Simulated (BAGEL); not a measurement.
**C2H4F2N (SMILES CN[C](F)F) at ROHF/6-31G(d) (density fitting with qzvpp-jkfit, spherical functions)**

Aim: the vertical doublet–quartet gap of C2H4F2N at ROHF/6-31G* (density fitting with qzvpp-jkfit, spherical functions), from 2 runs. 

The results are computed with BAGEL 1.2.2.

**1. The molecule**

C2H4F2N has 9 atoms, charge 0, and is taken as a doublet. As SMILES, `CN[C](F)F`. Geometry: relaxed at GFN2-xTB.

Bond lengths: C1–N2 1.444 Å, N2–C3 1.375 Å, C3–F4 1.359 Å, C3–F5 1.352 Å, C1–H6 1.088 Å, C1–H7 1.088 Å, C1–H8 1.096 Å, N2–H9 1.010 Å. Some angles: C1–N2–C3 122.3°, N2–C3–F4 114.7°, N2–C3–F5 116.0°, F4–C3–F5 109.0°, C1–N2–H9 116.9°, C3–N2–H9 114.3°, N2–C1–H6 108.9°, N2–C1–H7 108.8°, N2–C1–H8 112.0°, H6–C1–H7 109.2°.

**2. The energy at ROHF/6-31G(d) (density fitting with qzvpp-jkfit, spherical functions)**

Contents of hf.json:

```json
{ "bagel": [

{
  "title": "molecule",
  "basis": "6-31gs.json",
  "df_basis": "qzvpp-jkfit",
  "angstrom": true,
  "geometry": [
    { "atom": "C", "xyz": [      -0.932280,       0.211670,      -0.567540 ] },
    { "atom": "N", "xyz": [      -0.084110,       0.168060,       0.600880 ] },
    { "atom": "C", "xyz": [       1.285570,       0.085890,       0.511240 ] },
    { "atom": "F", "xyz": [       1.858000,      -0.807790,       1.360600 ] },
    { "atom": "F", "xyz": [       1.788570,      -0.102860,      -0.729450 ] },
    { "atom": "H", "xyz": [      -1.883370,       0.665110,      -0.296930 ] },
    { "atom": "H", "xyz": [      -0.448980,       0.820360,      -1.329160 ] },
    { "atom": "H", "xyz": [      -1.110620,      -0.786630,      -0.982370 ] },
    { "atom": "H", "xyz": [      -0.472790,      -0.253820,       1.432730 ] }
  ]
},

{
  "title": "rohf",
  "charge": 0,
  "nopen": 1
},

{
  "title": "print",
  "file": "orbitals.molden",
  "orbitals": true
}

]}
```

The basis set 6-31G* is read from a file made from the Basis Set Exchange's data (not shown).

The run is started by

```bash
BAGEL_NUM_THREADS=1 BAGEL hf.json > hf.out
```

Output:

```text
* using 1 threads per process

  ===============================================================
  ===============================================================

  *** Geometry ***

  { "atom" : "C", "xyz" : [     -1.761754,      0.399998,     -1.072495 ] },
  { "atom" : "N", "xyz" : [     -0.158945,      0.317587,      1.135499 ] },
  { "atom" : "C", "xyz" : [      2.429375,      0.162309,      0.966104 ] },
  { "atom" : "F", "xyz" : [      3.511111,     -1.526502,      2.571161 ] },
  { "atom" : "F", "xyz" : [      3.379907,     -0.194377,     -1.378461 ] },
  { "atom" : "H", "xyz" : [     -3.559053,      1.256876,     -0.561116 ] },
  { "atom" : "H", "xyz" : [     -0.848449,      1.550256,     -2.511748 ] },
  { "atom" : "H", "xyz" : [     -2.098768,     -1.486515,     -1.856410 ] },
  { "atom" : "H", "xyz" : [     -0.893444,     -0.479650,      2.707467 ] },

  Number of auxiliary basis functions:      453

  Since a DF basis is specified, we compute 2- and 3-index integrals:
    o Being stored without compression. Storage requirement is 0.022 GB

  Number of basis functions:       78
  Number of electrons      :       41

    * METHOD: MOLECULE                             0.26

  *** Open-shell HF ***

  === Nuclear Repulsion ===
   185.6179793967

      * DIIS with orbital gradients will be used.

  === ROHF iteration (6-31gs.json) ===
      0       -331.08689624          0.04307109           0.12
      1       -331.25217742          0.02607237           0.13
      2       -331.29827711          0.01532800           0.12
      3       -331.32175648          0.00140595           0.14
      4       -331.32266250          0.00052253           0.14
      5       -331.32291887          0.00024948           0.13
      6       -331.32297048          0.00005410           0.11
      7       -331.32300890          0.00002007           0.11
      8       -331.32301611          0.00000819           0.13
      9       -331.32301790          0.00000236           0.12
     10       -331.32301878          0.00000089           0.12
     11       -331.32301894          0.00000038           0.11
     12       -331.32301901          0.00000017           0.13
     13       -331.32301902          0.00000008           0.18
     14       -331.32301903          0.00000003           0.13
     15       -331.32301903          0.00000002           0.12
     16       -331.32301904          0.00000001           0.11
    * SCF iteration converged.

    * S^2 (ROHF) is 0.7500

    * Permanent dipole moment:
           (    1.060552,    -0.049125,    -0.013125) a.u.

    * METHOD: ROHF                                 2.31

    * METHOD: PRINT                                0.01

  ===============================================================
```

It took 3 s on 1 thread of Intel Xeon Platinum 8488C (Sapphire Rapids), shared host; peak memory 0.094 GiB.

**3. The quartet at the same level**

Contents of hf.json:

```json
{ "bagel" : [

{
  "title" : "molecule",
  "basis" : "6-31gs.json",
  "df_basis" : "qzvpp-jkfit",
  "angstrom" : true,
  "geometry" : [
    { "atom" : "C", "xyz" : [   -0.932280,    0.211670,   -0.567540 ] },
    { "atom" : "N", "xyz" : [   -0.084110,    0.168060,    0.600880 ] },
    { "atom" : "C", "xyz" : [    1.285570,    0.085890,    0.511240 ] },
    { "atom" : "F", "xyz" : [    1.858000,   -0.807790,    1.360600 ] },
    { "atom" : "F", "xyz" : [    1.788570,   -0.102860,   -0.729450 ] },
    { "atom" : "H", "xyz" : [   -1.883370,    0.665110,   -0.296930 ] },
    { "atom" : "H", "xyz" : [   -0.448980,    0.820360,   -1.329160 ] },
    { "atom" : "H", "xyz" : [   -1.110620,   -0.786630,   -0.982370 ] },
    { "atom" : "H", "xyz" : [   -0.472790,   -0.253820,    1.432730 ] }
  ]
},
{ "title" : "rohf", "nopen" : 3 },
{ "title" : "print", "file" : "orbitals.molden", "orbitals" : true }

]}
```

The basis set 6-31G* is read from a file made from the Basis Set Exchange's data (not shown).

The run is started by

```bash
BAGEL_NUM_THREADS=1 BAGEL hf.json > hf.out
```

Output:

```text
* using 1 threads per process

  ===============================================================
  ===============================================================

  *** Geometry ***

  { "atom" : "C", "xyz" : [     -1.761754,      0.399998,     -1.072495 ] },
  { "atom" : "N", "xyz" : [     -0.158945,      0.317587,      1.135499 ] },
  { "atom" : "C", "xyz" : [      2.429375,      0.162309,      0.966104 ] },
  { "atom" : "F", "xyz" : [      3.511111,     -1.526502,      2.571161 ] },
  { "atom" : "F", "xyz" : [      3.379907,     -0.194377,     -1.378461 ] },
  { "atom" : "H", "xyz" : [     -3.559053,      1.256876,     -0.561116 ] },
  { "atom" : "H", "xyz" : [     -0.848449,      1.550256,     -2.511748 ] },
  { "atom" : "H", "xyz" : [     -2.098768,     -1.486515,     -1.856410 ] },
  { "atom" : "H", "xyz" : [     -0.893444,     -0.479650,      2.707467 ] },

  Number of auxiliary basis functions:      453

  Since a DF basis is specified, we compute 2- and 3-index integrals:
    o Being stored without compression. Storage requirement is 0.022 GB

  Number of basis functions:       78
  Number of electrons      :       41

    * METHOD: MOLECULE                             0.22

  *** Open-shell HF ***

  === Nuclear Repulsion ===
   185.6179793967

      * DIIS with orbital gradients will be used.

  === ROHF iteration (6-31gs.json) ===
      0       -330.75198920          0.03982891           0.15
      1       -330.91878451          0.02544168           0.15
      2       -330.97896021          0.01594086           0.15
      3       -331.01217242          0.00345529           0.16
      4       -331.02478706          0.00197113           0.16
      5       -331.03205111          0.00115411           0.14
      6       -331.03433348          0.00053668           0.14
      7       -331.03510938          0.00022594           0.15
      8       -331.03530266          0.00009947           0.12
      9       -331.03533417          0.00005016           0.17
     10       -331.03534129          0.00002282           0.20
     11       -331.03534314          0.00001139           0.14
     12       -331.03534374          0.00000353           0.13
     13       -331.03534427          0.00000188           0.15
     14       -331.03534445          0.00000088           0.13
     15       -331.03534455          0.00000055           0.15
     16       -331.03534458          0.00000023           0.13
     17       -331.03534461          0.00000010           0.12
     18       -331.03534462          0.00000006           0.13
     19       -331.03534462          0.00000003           0.14
     20       -331.03534462          0.00000002           0.13
     21       -331.03534462          0.00000001           0.11
    * SCF iteration converged.

    * S^2 (ROHF) is 3.7500

    * Permanent dipole moment:
           (    0.163560,    -0.766547,     1.517621) a.u.

    * METHOD: ROHF                                 3.33

    * METHOD: PRINT                                0.01

  ===============================================================
```

Run time: 4.2 s. Hardware: 1 thread of Intel Xeon Platinum 8488C (Sapphire Rapids), shared host; peak memory 0.098 GiB.

**4. Outcome**

Level: ROHF/6-31G* (density fitting with qzvpp-jkfit, spherical functions).

| quantity | value |
| --- | --- |
| doublet: total energy | -331.32302 Eh |
| doublet: dipole moment | 2.70 D |
| doublet: ⟨S²⟩ | 0.750 |
| quartet: total energy | -331.03534 Eh |
| quartet: dipole moment | 4.34 D |
| quartet: ⟨S²⟩ | 3.750 |
| vertical energy of the quartet above the doublet | 7.828 eV |

**Reading.** At this shape the quartet lies 7.83 eV (181 kcal/mol) above the doublet.
